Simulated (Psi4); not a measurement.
**One shape, several levels: C4H8 (cis-2-butene)**

Aim: a comparison of 3 runs (HF/3-21G, TPSS/6-31G*, r2SCAN/6-31G*) of C4H8 (cis-2-butene). The job is set up through a Python script.

Program for the calculation: Psi4 1.11.

2 further runs of the same task are left out: 2 set aside as unsound or not needed. Runs told in other sessions of the task aren't counted.

### 1 The system as given

C4H8: 12 atoms, total charge 0, spin state singlet. As SMILES, `C/C=C\C`. One bond was lengthened or shortened from a relaxed shape.

Bond lengths: C1–C2 1.491 Å, C2–C3 1.330 Å, C3–C4 1.491 Å, C1–H5 1.095 Å, C1–H6 1.095 Å, C1–H7 1.090 Å, C2–H8 1.088 Å, C3–H9 1.088 Å, C4–H10 1.259 Å, C4–H11 1.090 Å, C4–H12 1.095 Å. Some angles: C1–C2–C3 127.6°, C2–C3–C4 127.6°, C1–C2–H8 115.2°, C3–C2–H8 117.2°, C2–C1–H5 110.7°, C2–C1–H6 110.7°, C2–C1–H7 112.9°, C2–C3–H9 117.2°, C4–C3–H9 115.2°, C3–C4–H10 110.7°.

### 2 Energy and gradient at HF/3-21G (run 1)

c4h8.xyz

```xyz
12
C4H8
C     -1.005771     1.402821    -0.022947
C     -0.658311     0.240611     0.844013
C      0.291919    -0.667899     0.641183
C      1.244179    -0.748559    -0.503267
H     -2.048201     1.342701    -0.352097
H     -0.908301     2.342151     0.530903
H     -0.378351     1.472331    -0.911537
H     -1.261011     0.136351     1.743673
H      0.398409    -1.450519     1.389303
H      1.119850    -1.844880    -1.109860
H      1.104579     0.052561    -1.229147
H      2.279429    -0.704449    -0.149767
```

c4h8.py

```python
import psi4

psi4.set_memory('2200 MB')
psi4.set_num_threads(1)
psi4.set_output_file('psi4.out', False)

with open('c4h8.xyz') as f:
    atoms = ''.join(f.readlines()[2:])
m = psi4.geometry('0 1\n' + atoms + 'symmetry c1')

psi4.set_options(dict(basis='3-21G', puream=True, e_convergence=1e-09, d_convergence=1e-08, scf_type='pk'))

energy_value, wavefunction = psi4.gradient("scf", return_wfn=True)
psi4.oeprop(wavefunction, "QUADRUPOLE", "WIBERG_LOWDIN_INDICES", "LOWDIN_CHARGES", title="SCF")
print('gradient / Eh bohr^-1')
print(energy_value.np.round(6))
print(f'energy = {wavefunction.energy():.10f} Eh')
```

Run with:

```bash
python c4h8.py
```

psi4.out:

```text
[...]
  Running in c1 symmetry.
[...]
  Nuclear repulsion =  117.409394521326149
[...]
  Multiplicity = 1
[...]
  Nalpha       = 16
  Nbeta        = 16
[...]
    Number of basis functions: 52
[...]
   @RHF iter   1:  -155.15659652764856   -8.71270e-01   6.16435e-03 ADIIS/DIIS
[...]
   @RHF iter  11:  -155.22894544243425   -1.47793e-12   6.17891e-09 DIIS
[...]
  @RHF Final Energy:  -155.22894544243425
   => Energetics <=
    Nuclear Repulsion Energy =            117.4093945213261492
    One-Electron Energy =                -440.2526822345577671
    Two-Electron Energy =                 167.6143422707973798
    Total Energy =                       -155.2289454424342523
[...]
  -Total Gradient:
     Atom            X                  Y                   Z
    ------   -----------------  -----------------  -----------------
       1        0.004647139814    -0.013295745731     0.009349409957
       2       -0.007924811951     0.017661409445    -0.009491302108
       3        0.014913020539    -0.001005625565    -0.013209663267
       4       -0.004458841832     0.051111527343     0.038959477755
       5       -0.005251735852     0.000417686975    -0.001400499238
       6       -0.000233500368     0.004825759090     0.002493082761
       7        0.003948782654     0.000288542735    -0.005349449117
       8       -0.004270778111    -0.001707877655     0.006940907056
       9       -0.000136707908    -0.005755872046     0.006328312004
      10       -0.006971535370    -0.063877059192    -0.034964413924
      11       -0.000461696913     0.008150792536    -0.002884074763
      12        0.006200665298     0.003186462065     0.003228212883
[...]
 Multipole Moments:
 ------------------------------------------------------------------------------------
     Multipole            Electronic (a.u.)      Nuclear  (a.u.)        Total (a.u.)
 ------------------------------------------------------------------------------------
 L = 1.  Multiply by 2.5417464519 to convert [e a0] to [Debye]
 Dipole X            :         -0.4437504            0.4513860            0.0076355
 Dipole Y            :         -0.6279091            0.7162020            0.0882929
 Dipole Z            :          1.5917534           -1.6105076           -0.0187542
 Magnitude           :                                                    0.0905851
 L = 2.  Multiply by 1.3450342976 to convert [e a0^2] to [Debye ang]
 Quadrupole XX       :       -137.9854091          118.0098697          -19.9755394
 Quadrupole XY       :         91.7084812          -92.5975298           -0.8890486
[...]
```

Standard output:

```text
gradient / Eh bohr^-1
[[ 0.004647 -0.013296  0.009349]
 [-0.007925  0.017661 -0.009491]
 [ 0.014913 -0.001006 -0.01321 ]
 [-0.004459  0.051112  0.038959]
 [-0.005252  0.000418 -0.0014  ]
 [-0.000234  0.004826  0.002493]
 [ 0.003949  0.000289 -0.005349]
 [-0.004271 -0.001708  0.006941]
 [-0.000137 -0.005756  0.006328]
 [-0.006972 -0.063877 -0.034964]
 [-0.000462  0.008151 -0.002884]
 [ 0.006201  0.003186  0.003228]]
energy = -155.2289454424 Eh
```

Wall time 2.9 s (1 thread of Intel Xeon Platinum 8259CL at 2.50GHz (Skylake/Cascade Lake), shared host); peak memory 0.19 GiB.

### 3 A single-point energy at TPSS/6-31G(d) (spherical functions) (run 2)

c4h8.xyz is that of step 2.

job.py

```python
import psi4

psi4.set_memory(2200000000)
psi4.set_num_threads(1)
psi4.set_output_file('output.dat', False)

with open('c4h8.xyz') as f:
    atoms = ''.join(f.readlines()[2:])
molecule = psi4.geometry('0 1\n' + atoms + 'symmetry c1\nno_reorient\nno_com')

psi4.set_options({
    'reference': 'rks',
    'puream': True,
    'e_convergence': 1e-09,
    'd_convergence': 1e-08,
    'scf_type': 'pk',
    'dft_radial_points': 99,
    'dft_spherical_points': 590,
})

E, wfn = psi4.energy('tpss/6-31G*', molecule=molecule, return_wfn=True)
psi4.oeprop(wfn, 'MULLIKEN_CHARGES', 'WIBERG_LOWDIN_INDICES', 'DIPOLE')
print(f'total energy {E:.8f} hartree = {E * 27.211386:.5f} eV')
```

Run with:

```bash
python job.py
```

output.dat:

```text
[...]
  Running in c1 symmetry.
[...]
  Nuclear repulsion =  117.409394521326149
[...]
  Multiplicity = 1
[...]
  Nalpha       = 16
  Nbeta        = 16
[...]
    Number of basis functions: 72
[...]
   @RKS iter   1:  -156.80558442133838   -2.42539e-01   1.20417e-02 ADIIS/DIIS
[...]
   @RKS iter  12:  -157.23579348937790   -2.55795e-13   2.05210e-09 DIIS
[...]
    Orbital Energies [Eh]
    ---------------------
    Doubly Occupied:
       1A     -9.998857     2A     -9.983864     3A     -9.983296
       4A     -9.982671     5A     -0.732511     6A     -0.661614
       7A     -0.594785     8A     -0.474946     9A     -0.429407
      10A     -0.370308    11A     -0.367345    12A     -0.352622
      13A     -0.336973    14A     -0.314400    15A     -0.290326
      16A     -0.204143
[...]
  @RKS Final Energy:  -157.23579348937790
   => Energetics <=
    Nuclear Repulsion Energy =            117.4093945213261492
    One-Electron Energy =                -442.1672303307149150
    Two-Electron Energy =                 192.2290078689603661
    DFT Exchange-Correlation Energy =     -24.7069655489494799
    Empirical Dispersion Energy =           0.0000000000000000
    VV10 Nonlocal Energy =                  0.0000000000000000
    Total Energy =                       -157.2357934893778975
[...]
 Multipole Moments:
 ------------------------------------------------------------------------------------
     Multipole            Electronic (a.u.)      Nuclear  (a.u.)        Total (a.u.)
 ------------------------------------------------------------------------------------
 L = 1.  Multiply by 2.5417464519 to convert [e a0] to [Debye]
 Dipole X            :          0.8764728           -0.8721105            0.0043623
 Dipole Y            :         -5.0225326            5.1175503            0.0950177
 Dipole Z            :        -10.7232644           10.7059845           -0.0172799
 Magnitude           :                                                    0.0966746
[...]
  Mulliken Charges: (a.u.)
   Center  Symbol    Alpha    Beta     Spin     Total
       1     C     3.25606  3.25606  0.00000 -0.51211
       2     C     3.05116  3.05116  0.00000 -0.10232
       3     C     3.04583  3.04583  0.00000 -0.09165
       4     C     3.24616  3.24616  0.00000 -0.49232
       5     H     0.41818  0.41818  0.00000  0.16364
       6     H     0.41840  0.41840  0.00000  0.16321
       7     H     0.42070  0.42070  0.00000  0.15860
       8     H     0.43371  0.43371  0.00000  0.13257
       9     H     0.43345  0.43345  0.00000  0.13310
      10     H     0.44210  0.44210  0.00000  0.11580
      11     H     0.41853  0.41853  0.00000  0.16294
[...]
```

On the terminal:

```text
total energy -157.23579349 hartree = -4278.60387 eV
```

It took 75 s on 1 thread of Intel Xeon Platinum 8259CL at 2.50GHz (Skylake/Cascade Lake), shared host; peak memory 1.3 GiB.

### 4 Energy and forces at r2SCAN/6-31G(d) (spherical functions) (run 3)

c4h8.py

```python
import psi4

psi4.set_memory('2200 MB')
psi4.set_num_threads(1)
psi4.core.set_output_file('output.dat', False)

geom = psi4.geometry("""
C     -1.005771     1.402821    -0.022947
C     -0.658311     0.240611     0.844013
C      0.291919    -0.667899     0.641183
C      1.244179    -0.748559    -0.503267
H     -2.048201     1.342701    -0.352097
H     -0.908301     2.342151     0.530903
H     -0.378351     1.472331    -0.911537
H     -1.261011     0.136351     1.743673
H      0.398409    -1.450519     1.389303
H      1.119850    -1.844880    -1.109860
H      1.104579     0.052561    -1.229147
H      2.279429    -0.704449    -0.149767
units angstrom
symmetry c1
no_reorient
no_com
""")

options = {'basis': '6-31G*', 'puream': True, 'e_convergence': 1e-09, 'd_convergence': 1e-08, 'scf_type': 'pk', 'dft_radial_points': 99, 'dft_spherical_points': 590}
psi4.set_options(options)

e_tot, wfn = psi4.gradient("r2scan", return_wfn=True)
psi4.oeprop(wfn, "QUADRUPOLE", "LOWDIN_CHARGES", "MAYER_INDICES")
print('gradient / Eh bohr^-1')
print(e_tot.np.round(6))
print(f'energy = {wfn.energy():.10f} Eh')
```

Run with:

```bash
python c4h8.py
```

output.dat:

```text
[...]
  Running in c1 symmetry.
[...]
  Nuclear repulsion =  117.409394521326149
[...]
  Multiplicity = 1
[...]
  Nalpha       = 16
  Nbeta        = 16
[...]
    Number of basis functions: 72
[...]
   @RKS iter   1:  -156.70395634302957   -2.70796e-01   1.15077e-02 DIIS/ADIIS
[...]
   @RKS iter  12:  -157.09448722852409   -4.83169e-13   2.09366e-09 DIIS
[...]
    Orbital Energies [Eh]
    ---------------------
    Doubly Occupied:
       1A    -10.044178     2A    -10.032919     3A    -10.032214
       4A    -10.028681     5A     -0.758135     6A     -0.683211
       7A     -0.613772     8A     -0.488194     9A     -0.440635
      10A     -0.379587    11A     -0.378364    12A     -0.360207
      13A     -0.344380    14A     -0.321260    15A     -0.296547
      16A     -0.210480
[...]
  @RKS Final Energy:  -157.09448722852409
   => Energetics <=
    Nuclear Repulsion Energy =            117.4093945213261492
    One-Electron Energy =                -442.1235945307424799
    Two-Electron Energy =                 192.1583515370686541
    DFT Exchange-Correlation Energy =     -24.5386387561763861
    Empirical Dispersion Energy =           0.0000000000000000
    VV10 Nonlocal Energy =                  0.0000000000000000
    Total Energy =                       -157.0944872285240876
[...]
  -Total Gradient:
     Atom            X                  Y                   Z
    ------   -----------------  -----------------  -----------------
       1        0.000599011668    -0.000815832709     0.000458903806
       2        0.006477899143    -0.005726860359    -0.001596828026
       3       -0.006804022494     0.009281277823     0.002458229460
       4        0.006487064170     0.050800812301     0.026726709830
       5        0.003030613081    -0.000184443008     0.001059976076
       6       -0.000128230302    -0.002914971703    -0.001333671564
       7       -0.001560414062    -0.000339368054     0.002452404439
       8        0.001854529542    -0.000313563871    -0.002630515779
       9       -0.000979826145     0.002349993503    -0.001861222866
      10       -0.007054965137    -0.055492221369    -0.030022359128
      11        0.000764406574     0.000284259102     0.003527439325
      12       -0.002691967490     0.003087651430     0.000777269017
[...]
```

The script printed:

```text
gradient / Eh bohr^-1
[[ 0.000599 -0.000816  0.000459]
 [ 0.006478 -0.005727 -0.001597]
 [-0.006804  0.009281  0.002458]
 [ 0.006487  0.050801  0.026727]
 [ 0.003031 -0.000184  0.00106 ]
 [-0.000128 -0.002915 -0.001334]
 [-0.00156  -0.000339  0.002452]
 [ 0.001855 -0.000314 -0.002631]
 [-0.00098   0.00235  -0.001861]
 [-0.007055 -0.055492 -0.030022]
 [ 0.000764  0.000284  0.003527]
 [-0.002692  0.003088  0.000777]]
energy = -157.0944872285 Eh
```

Run time: 76 s. Hardware: 1 thread of Intel Xeon Platinum 8259CL at 2.50GHz (Skylake/Cascade Lake), shared host; peak memory 1.3 GiB.

### 5 The series

| run | level | task | integration grid | energy (Eh) | dipole moment (D) | HOMO energy (eV) | LUMO energy (eV) | wall time |
| --- | --- | --- | --- | --- | --- | --- | --- | --- |
| 1 | HF/3-21G | gradient | – | -155.228945 | 0.23 | -9.24 | 5.21 | 2.9 s |
| 2 | TPSS/6-31G* (spherical functions) | energy | 99 radial × 590 angular | -157.235793 | 0.25 | -5.56 | 0.24 | 75 s |
| 3 | r2SCAN/6-31G* (spherical functions) | gradient | 99 radial × 590 angular | -157.094487 | 0.25 | -5.73 | 0.26 | 76 s |

### 6 Summary of results

| quantity | value |
| --- | --- |
| run 3: total energy | -157.09449 Eh |
| run 3: dipole moment | 0.25 D |
| run 3: HOMO energy | -5.73 eV |
| run 3: LUMO energy | 0.26 eV |
| run 3: HOMO–LUMO gap | 5.98 eV |
| run 3: largest force on an atom | 3.265 eV/Å |

In words: The dipole moment (its size) runs from 0.23 D (HF/3-21G) to 0.25 D (r2SCAN/6-31G*). The two ends differ in method and basis. The HOMO–LUMO gap runs from 5.79 eV (TPSS/6-31G*) to 14.45 eV (HF/3-21G). Totals of different functionals can't be ranked against each other. All runs together took 2.6 min, the longest 76 s.
